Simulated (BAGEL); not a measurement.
# CHF3O (SMILES OC(F)(F)F) at HF/STO-3G (density fitting with qzvpp-jkfit)

Aim: the vertical electron affinity of CHF3O at HF/STO-3G (density fitting with qzvpp-jkfit), from 2 runs. 

Program for the calculation: BAGEL 1.2.2.

2 further runs of the same task are left out: 2 set aside as unsound or not needed.

## (1) The molecule

CHF3O has 6 atoms, charge 0, and is taken as a singlet. As SMILES, `OC(F)(F)F`. The shape is that of a PBE0-D4/def2-TZVP optimisation.

Bond lengths: O1–C2 1.341 Å, C2–F3 1.340 Å, C2–F4 1.319 Å, C2–F5 1.340 Å, O1–H6 0.964 Å. Angles: O1–C2–F3 112.3°, O1–C2–F4 108.5°, O1–C2–F5 112.3°, F3–C2–F4 108.6°, F3–C2–F5 106.5°, F4–C2–F5 108.6°, C2–O1–H6 109.1°.

## (2) A single-point energy at HF/STO-3G (density fitting with qzvpp-jkfit)

Input file input.json:

```json
{ "bagel": [

{
  "title": "molecule",
  "basis": "sto-3g",
  "df_basis": "qzvpp-jkfit",
  "angstrom": true,
  "geometry": [
    { "atom": "O", "xyz": [      -0.272600,       0.227700,       1.031400 ] },
    { "atom": "C", "xyz": [       0.125200,      -0.213300,      -0.170600 ] },
    { "atom": "F", "xyz": [      -0.888500,      -0.292300,      -1.043300 ] },
    { "atom": "F", "xyz": [       0.648600,      -1.415600,      -0.023800 ] },
    { "atom": "F", "xyz": [       1.044300,       0.587700,      -0.726600 ] },
    { "atom": "H", "xyz": [      -0.657000,       1.105900,       0.933000 ] }
  ]
},

{
  "title": "hf"
},

{
  "title": "print",
  "file": "orbitals.molden",
  "orbitals": true
}

]}
```

Started as:

```
$ BAGEL_NUM_THREADS=1 BAGEL input.json > input.out
```

Log:

```text
* using 1 threads per process

  ===============================================================
  ===============================================================

  *** Geometry ***

  { "atom" : "O", "xyz" : [     -0.515139,      0.430291,      1.949064 ] },
  { "atom" : "C", "xyz" : [      0.236594,     -0.403079,     -0.322387 ] },
  { "atom" : "F", "xyz" : [     -1.679022,     -0.552367,     -1.971551 ] },
  { "atom" : "F", "xyz" : [      1.225676,     -2.675096,     -0.044975 ] },
  { "atom" : "F", "xyz" : [      1.973441,      1.110592,     -1.373075 ] },
  { "atom" : "H", "xyz" : [     -1.241550,      2.089848,      1.763114 ] },

  Number of auxiliary basis functions:      401

  Since a DF basis is specified, we compute 2- and 3-index integrals:
    o Being stored without compression. Storage requirement is 0.002 GB

  Number of basis functions:       26
  Number of electrons      :       42

    * METHOD: MOLECULE                             0.11

  *** RHF ***

  === Nuclear Repulsion ===
   206.3720189664

      * DIIS with orbital gradients will be used.

  === RHF iteration (sto-3g) ===
      0       -405.74251181          0.03264896           0.01
      1       -405.93409005          0.00819737           0.01
      2       -405.94549504          0.00141258           0.01
      3       -405.94643204          0.00016736           0.01
      4       -405.94644321          0.00002664           0.01
      5       -405.94644347          0.00000400           0.01
      6       -405.94644348          0.00000127           0.01
      7       -405.94644348          0.00000037           0.01
      8       -405.94644348          0.00000007           0.01
      9       -405.94644348          0.00000002           0.01
     10       -405.94644348          0.00000001           0.01
    * SCF iteration converged.

    * Permanent dipole moment:
           (    0.256267,    -0.550705,    -0.031036) a.u.

    * METHOD: HF                                   0.18

    * METHOD: PRINT                                0.00

  ===============================================================
```

Run time: 0.44 s. Hardware: 1 thread of Arm Neoverse V1, shared host.

## (3) The doublet anion at the same level

Input file job.json:

```json
{ "bagel" : [

{
  "title" : "molecule",
  "basis" : "sto-3g",
  "df_basis" : "qzvpp-jkfit",
  "angstrom" : true,
  "geometry" : [
    { "atom" : "O", "xyz" : [      -0.272600,       0.227700,       1.031400 ] },
    { "atom" : "C", "xyz" : [       0.125200,      -0.213300,      -0.170600 ] },
    { "atom" : "F", "xyz" : [      -0.888500,      -0.292300,      -1.043300 ] },
    { "atom" : "F", "xyz" : [       0.648600,      -1.415600,      -0.023800 ] },
    { "atom" : "F", "xyz" : [       1.044300,       0.587700,      -0.726600 ] },
    { "atom" : "H", "xyz" : [      -0.657000,       1.105900,       0.933000 ] }
  ]
},

{ "title" : "uhf", "charge" : -1, "nopen" : 1 },

{ "title" : "print", "file" : "orbitals.molden", "orbitals" : true }

]}
```

Started as:

```
$ BAGEL_NUM_THREADS=1 BAGEL job.json > job.out
```

Log:

```text
* using 1 threads per process

  ===============================================================
  ===============================================================

  *** Geometry ***

  { "atom" : "O", "xyz" : [     -0.515139,      0.430291,      1.949064 ] },
  { "atom" : "C", "xyz" : [      0.236594,     -0.403079,     -0.322387 ] },
  { "atom" : "F", "xyz" : [     -1.679022,     -0.552367,     -1.971551 ] },
  { "atom" : "F", "xyz" : [      1.225676,     -2.675096,     -0.044975 ] },
  { "atom" : "F", "xyz" : [      1.973441,      1.110592,     -1.373075 ] },
  { "atom" : "H", "xyz" : [     -1.241550,      2.089848,      1.763114 ] },

  Number of auxiliary basis functions:      401

  Since a DF basis is specified, we compute 2- and 3-index integrals:
    o Being stored without compression. Storage requirement is 0.002 GB

  Number of basis functions:       26
  Number of electrons      :       42

    * METHOD: MOLECULE                             0.11

  *** Open-shell HF ***

  === Nuclear Repulsion ===
   206.3720189664

      * DIIS with orbital gradients will be used.

  === UHF iteration (sto-3g) ===
      0       -405.21986631          0.06442122           0.02
      1       -405.39781318          0.02118057           0.02
      2       -405.42088081          0.00779325           0.02
      3       -405.42490430          0.00154261           0.02
      4       -405.42640313          0.00046585           0.02
      5       -405.42674765          0.00024054           0.02
      6       -405.42684911          0.00010512           0.02
      7       -405.42687576          0.00006963           0.02
      8       -405.42688789          0.00003400           0.02
      9       -405.42689024          0.00001766           0.02
     10       -405.42689072          0.00000633           0.02
     11       -405.42689076          0.00000340           0.02
     12       -405.42689078          0.00000134           0.02
     13       -405.42689078          0.00000085           0.02
     14       -405.42689078          0.00000031           0.02
     15       -405.42689078          0.00000009           0.02
     16       -405.42689078          0.00000005           0.02
     17       -405.42689078          0.00000003           0.02
     18       -405.42689078          0.00000001           0.02
     19       -405.42689078          0.00000001           0.02
    * SCF iteration converged.

    * S^2 (UHF) is 0.7609

    * Permanent dipole moment:
           (   -0.556004,     0.780735,     1.222504) a.u.

    * METHOD: UHF                                  0.49

    * METHOD: PRINT                                0.00

  ===============================================================
```

Wall time 0.76 s (1 thread of Arm Neoverse V1, shared host).

## (4) What came out

Level: HF/STO-3G (density fitting with qzvpp-jkfit).

| quantity | value |
| --- | --- |
| singlet CHF3O: total energy | -405.94644 Eh |
| singlet CHF3O: dipole moment | 1.55 D |
| singlet CHF3O: HOMO energy | -11.77 eV |
| singlet CHF3O: LUMO energy | 14.86 eV |
| singlet CHF3O: HOMO–LUMO gap | 26.63 eV |
| doublet anion: total energy | -405.42689 Eh |
| doublet anion: ⟨S²⟩ | 0.761 |
| vertical electron affinity (to the doublet anion) | -14.138 eV |

**Reading.** The anion lies 14.14 eV (1364 kJ/mol) above the neutral: the electron isn't bound at this level, and such a value depends on the basis. Without diffuse functions anions come out too high. Hartree–Fock misses the correlation that binds many anions. In a minimal basis such a difference can be off by several eV, whatever the method.
